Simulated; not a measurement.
**Surface energy of the (110) face (lowest termination tried) of rock-salt TiN at several levels of theory**

No measured value is used here.

```
level (code)     value (J/m²)
---------------  ------------
PBE              ___
PBEsol          3.02
r²SCAN          2.96
```

Question: Some entries are withheld; supply them.

Answer: 
- PBE, value (J/m²): 2.66

Computed faces are unreconstructed. Each level is taken at its own relaxed cell. The program's density-functional and Hartree–Fock values are scalar-relativistic unless marked +SOC, with PAW data made under PBE.
